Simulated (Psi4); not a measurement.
# C2H3O+ (SMILES CC#[O+]): SCAN/def2-SVP (density fitting with cc-pvtz-jkfit, sweep point 4)

What is the vertical ionisation energy of C2H3O+ at SCAN/def2-SVP (density fitting with cc-pvtz-jkfit, sweep point 4)? 

Program for the calculation: Psi4 1.11.

4 further runs of the same task are left out: 4 that didn't finish.

**1. The system as given**

C2H3O+ has 6 atoms, charge +1, and is taken as a singlet. SMILES: `CC#[O+]`. The shape is that of a PBE0-D4/def2-TZVP optimisation.

Bond lengths: C1–C2 1.418 Å, C2–O3 1.111 Å, C1–H4 1.098 Å, C1–H5 1.098 Å, C1–H6 1.098 Å. Angles: C1–C2–O3 180.0°, C2–C1–H4 108.3°, C2–C1–H5 108.3°, C2–C1–H6 108.3°, H4–C1–H5 110.6°, H4–C1–H6 110.6°, H5–C1–H6 110.6°.

**2. The energy at SCAN/def2-SVP (density fitting with cc-pvtz-jkfit, sweep point 4)**

File job.inp:

```
memory 1.6 GB

molecule {
  1 1
  C     -0.321600     0.308400    -0.192600
  C      0.617700    -0.592600     0.370000
  O      1.353900    -1.298000     0.810700
  H     -0.073700     0.447100    -1.253200
  H     -1.324100    -0.126000    -0.083500
  H     -0.252100     1.261200     0.348500
  units angstrom
  symmetry c1
}

set globals {
  basis                def2-SVP
  puream               true
  scf_type             df
  dft_radial_points    99
  dft_spherical_points 590
  df_basis_scf         cc-pvtz-jkfit
}

energy('scan')
print_variables()
```

Launch:

```bash
$ psi4 job.inp job.out -n 1
```

job.out:

```text
[...]
  Running in c1 symmetry.
[...]
  Nuclear repulsion =   64.708135160100070
[...]
  Multiplicity = 1
[...]
  Nalpha       = 11
  Nbeta        = 11
[...]
    Number of basis functions: 57
[...]
   @DF-RKS iter   1:  -152.61054052722312    7.19622e-02   9.38487e-03 DIIS/ADIIS
[...]
   @DF-RKS iter   9:  -152.74043954762618   -2.04162e-09   5.86202e-08 DIIS
[...]
    Orbital Energies [Eh]
    ---------------------
    Doubly Occupied:
       1A    -19.356457     2A    -10.505238     3A    -10.367884
       4A     -1.418589     5A     -1.043546     6A     -0.795806
       7A     -0.753046     8A     -0.753044     9A     -0.744453
      10A     -0.664344    11A     -0.664339
[...]
  @DF-RKS Final Energy:  -152.74043954762618
   => Energetics <=
    Nuclear Repulsion Energy =             64.7081351601000705
    One-Electron Energy =                -327.6689307886363736
    Two-Electron Energy =                 130.3121733702949143
    DFT Exchange-Correlation Energy =     -20.0918172893847924
    Empirical Dispersion Energy =           0.0000000000000000
    VV10 Nonlocal Energy =                  0.0000000000000000
    Total Energy =                       -152.7404395476261811
[...]
 Multipole Moments:
 ------------------------------------------------------------------------------------
     Multipole            Electronic (a.u.)      Nuclear  (a.u.)        Total (a.u.)
 ------------------------------------------------------------------------------------
 L = 1.  Multiply by 2.5417464519 to convert [e a0] to [Debye]
 Dipole X            :          2.1938406           -3.0822134           -0.8883728
 Dipole Y            :         -2.1041729            2.9556645            0.8514916
 Dipole Z            :          1.3139629           -1.8458973           -0.5319344
 Magnitude           :                                                    1.3405963
[...]
```

Run time: 12 s. Hardware: 1 thread of Intel Xeon 6975P-C (Granite Rapids), shared host; peak memory 0.84 GiB.

**3. Doublet [C2H3O]2+, same level**

File c2h3o.dat:

```
memory 1600 mb

molecule mol {
  2 2
  C     -0.321600     0.308400    -0.192600
  C      0.617700    -0.592600     0.370000
  O      1.353900    -1.298000     0.810700
  H     -0.073700     0.447100    -1.253200
  H     -1.324100    -0.126000    -0.083500
  H     -0.252100     1.261200     0.348500
  symmetry c1
}

set reference uks
set puream true
set scf_type df
set dft_radial_points 99
set dft_spherical_points 590
set df_basis_scf cc-pvtz-jkfit
set maxiter 150

e, wfn = energy('scan/def2-SVP', return_wfn=True)
```

Launch:

```bash
$ psi4 -n 1 c2h3o.dat c2h3o.out
```

c2h3o.out:

```text
[...]
  Running in c1 symmetry.
[...]
  Nuclear repulsion =   64.708135160100070
[...]
  Multiplicity = 2
[...]
  Nalpha       = 11
  Nbeta        = 10
[...]
    Number of basis functions: 57
[...]
   @DF-UKS iter   1:  -151.81105621799628    8.71447e-01   7.86370e-03 ADIIS/DIIS
[...]
   @DF-UKS iter  18:  -151.93318419033574   -9.47935e-09   3.53185e-07 DIIS
[...]
   @S^2 Observed:                7.748369424E-01
[...]
    Orbital Energies [Eh]
    ---------------------
    Alpha Occupied:
       1A    -19.705611     2A    -10.822340     3A    -10.725268
       4A     -1.752363     5A     -1.384480     6A     -1.115153
       7A     -1.093630     8A     -1.068632     9A     -1.059874
      10A     -1.033394    11A     -0.983235
    Alpha Virtual:
      12A     -0.649677    13A     -0.636711    14A     -0.456805
      15A     -0.386676    16A     -0.367125    17A     -0.335767
      18A     -0.227054    19A     -0.090944    20A     -0.082626
      21A     -0.027747    22A      0.001897    23A      0.008040
      24A      0.087570    25A      0.157562    26A      0.180855
[...]
  @DF-UKS Final Energy:  -151.93318419033574
   => Energetics <=
    Nuclear Repulsion Energy =             64.7081351601000705
    One-Electron Energy =                -320.1512120740450200
    Two-Electron Energy =                 123.2086757141764650
    DFT Exchange-Correlation Energy =     -19.6987829905672704
    Empirical Dispersion Energy =           0.0000000000000000
    VV10 Nonlocal Energy =                  0.0000000000000000
    Total Energy =                       -151.9331841903357372
[...]
 Multipole Moments:
 ------------------------------------------------------------------------------------
     Multipole            Electronic (a.u.)      Nuclear  (a.u.)        Total (a.u.)
 ------------------------------------------------------------------------------------
 L = 1.  Multiply by 2.5417464519 to convert [e a0] to [Debye]
 Dipole X            :          1.3753166           -3.0822134           -1.7068967
 Dipole Y            :         -1.4746549            2.9556645            1.4810096
 Dipole Z            :          0.7477350           -1.8458973           -1.0981624
 Magnitude           :                                                    2.5125379
[...]
```

It took 29 s on 1 thread of Intel Xeon 6975P-C (Granite Rapids), shared host; peak memory 0.84 GiB.

**4. Results**

At SCAN/def2-SVP (density fitting with cc-pvtz-jkfit, sweep point 4):

```
                                             quantity          value
                         singlet C2H3O+: total energy  -152.74044 Eh
                          singlet C2H3O+: HOMO energy      -18.08 eV
                          singlet C2H3O+: LUMO energy       -9.20 eV
                        singlet C2H3O+: HOMO–LUMO gap        8.88 eV
                      doublet [C2H3O]2+: total energy  -151.93318 Eh
doublet [C2H3O]2+: HOMO energy (highest over α and β)      -26.43 eV
 doublet [C2H3O]2+: LUMO energy (lowest over α and β)      -25.75 eV
                              doublet [C2H3O]2+: ⟨S²⟩          0.775
 vertical ionisation energy (to the doublet dication)      21.967 eV
```

What this shows: Removing an electron at fixed nuclei costs 21.97 eV (2119 kJ/mol). The negative HOMO energy of the first species, 18.08 eV, lies 3.89 eV below that difference.
